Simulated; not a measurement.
# Redistribution: C2H2F4 + C2H6O2 → C2H3F3O + C2H5FO

Species: C2H2F4 (norflurane) `FCC(F)(F)F`, singlet; C2H6O2 `COCO`, singlet; C2H3F3O (2,2,2-trifluoroethanol) `OCC(F)(F)F`, singlet; C2H5FO (methoxymethyl fluoride) `COCF`, singlet. The partners trade F for OH; both sit on C, so the bond types are kept.

Shapes, held fixed at every level: PBE0-D4/def2-TZVP. Flexible molecules stand in one conformer, not always the lowest. Programs: an electronic-structure code. Electronic energies: no zero-point or thermal term.

| level | kind | ΔE (kJ/mol) | less CCSD(T)/CBS estimate | core time (sum over the molecules) |
| --- | --- | --- | --- | --- |
| PBE-D4/def2-TZVPP | GGA | -13.1 | -0.3 | 19 s |
| r2SCAN-D4/def2-TZVPP | meta-GGA | -13.8 | -1.0 | 37 s |
| B3LYP-D4/def2-TZVPP | global hybrid | -13.0 | -0.2 | 31 s |
| wB97X-V/def2-TZVPP | range-separated hybrid | -13.5 | -0.7 | 56 s |
| MP2/def2-TZVPP | perturbation theory | -12.7 | +0.1 | – |
| CCSD/def2-TZVPP | coupled cluster or CI | -12.5 | +0.3 | – |
| CCSD(T)/CBS estimate | coupled cluster or CI | -12.8 | 0.0 | 18 min |

The highest level, CCSD(T)/CBS estimate, gives ΔE = -12.8 kJ/mol; the levels span -13.8 to -12.5. The column of differences is taken from that level and isn't an error. No measured value is set beside it here. The CBS estimate extrapolates MP2 from def2-TZVPP and def2-QZVPP and adds CCSD(T) − MP2 in the triple-zeta set, cores frozen. Core time is wall time times threads, on shared x86 and Arm servers, and rough.

Run times: 18 of the runs behind this (inputs of 8 to 10 atoms) took 0.75 s to 2.3 min of wall time each (median 3.9 s), on 2 to 4 threads of various AMD EPYC and Arm Neoverse processors (where recorded), plus one NVIDIA H100 GPU for one of the runs. Some hosts and some GPUs were shared, and the program was a development build.
